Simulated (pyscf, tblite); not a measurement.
Routes from `[CH3]` [doublet] + `[O]=[CH][OH]`

Candidate steps break at most two bonds and form at most two. Each was searched with GFN2-xTB (tblite) first. Single points on ωB97X-D3(BJ)/def2-SVP structures (PySCF, gas phase). Energies: ωB97M-D3(BJ)/def2-TZVP, kJ/mol, from the separated reactants, doublet surface; ΔG‡ with ideal gas, 1 atm, RRHO with modes under 100 cm⁻¹ raised to 100, one conformer, R ln 2 for chiral ones without a mode under 150 cm⁻¹.

```
products                      type    ΔE‡     ΔE  ΔG‡ 298 K  ΔG‡ 900 K  ν‡ (cm⁻¹)
---------------  -----------------  -----  -----  ---------  ---------  ---------
H₃C–OH + •HC=O   substitution at O  216.6  +72.2      261.6      343.3      1313i
H₃C–O–CH=O + H•  substitution at O  255.5  +91.8      286.1      366.7      2182i
```

Candidates for which no direct saddle was found, with how the search ended (this doesn't prove that none exists):
- H₃C–CH(O•)–OH: saddle search did not converge
- OH + H₃C–CH=O: search ended on a saddle between other species
- OH + CO + CH₄: search ended on a saddle between other species
- •O–CH=O + CH₄: search ended without exactly one imaginary mode
- O=C•–OH + CH₄, by a double hydrogen shift (O–H hydrogen to CH₃, C–H hydrogen to that O), not by plain abstraction from C–H: saddle found joins the same species on both sides

Plain bond fissions and candidates not yet searched are not listed, and one of them may be faster. Each barrier is that of the saddle found; lower ones may exist.
